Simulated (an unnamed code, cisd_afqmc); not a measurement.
Species: BCl3, charge 0, singlet. BCl3 (SMILES ClB(Cl)Cl).
B3LYP-D3(BJ)/def2-TZVP minimum from the unnamed code:
```xyz
4

B      0.0000     0.0000     0.0000
Cl     0.0051     1.7450    -0.0247
Cl     1.5085    -0.8773    -0.0189
Cl    -1.5136    -0.8677     0.0437
```
Charge 0, spin multiplicity 1.

Atomisation energy term by term, kcal/mol (programs: unnamed code, cisd_afqmc). Radicals and triplets start from unrestricted determinants; spin-orbit coupling is neglected. Correlated methods leave the cores frozen. Rows without X2C or -DK are non-relativistic. AFQMC is phaseless with a CISD trial state; ± is one standard error, without the phaseless bias. Outlying blocks are dropped, and bars are widened where a walk drifts. Over all cases where full CI ran beside it in this data, AFQMC minus full CI had a median of +0.1 mEh and passed +0.4 mEh in a tenth of the cases. CBS(X,Y): correlation extrapolated as X^-3, Hartree-Fock from the larger set (Q,5: extrapolated as (X+1)exp(-9√X)). A bracket is a step between two methods taken in the basis named. '+ core + X2C': CCSD(T) terms for core correlation (cc-pwCVTZ, 1s frozen past Ne) and scalar relativity (cc-pVTZ-DK). For partners of very few electrons the exact lower level stands in for a higher one.

```
term                                                basis  kcal/mol
-----------------------  --------------------------------  --------
Hartree-Fock                 CBS(cc-pV(Q+d)Z,cc-pV(5+d)Z)    244.57
CCSD correlation             CBS(cc-pV(Q+d)Z,cc-pV(5+d)Z)     69.72
(T)                          CBS(cc-pV(Q+d)Z,cc-pV(5+d)Z)      9.96
CCSDT(Q) - CCSD(T)                            cc-pV(D+d)Z      0.30
core correlation                                cc-pwCVTZ      1.79
scalar relativity                         X2C, cc-pVTZ-DK     -0.69
minus zero-point energy  B3LYP-D3(BJ)/def2-TZVP, harmonic     -4.74
sum: D0                                                       320.9
```

The step beyond CCSD(T) by other levels: AFQMC/CISD in cc-pV(T+d)Z 0.93 ± 0.25; AFQMC/CISD in cc-pV(Q+d)Z 1.07 ± 0.35 kcal/mol.
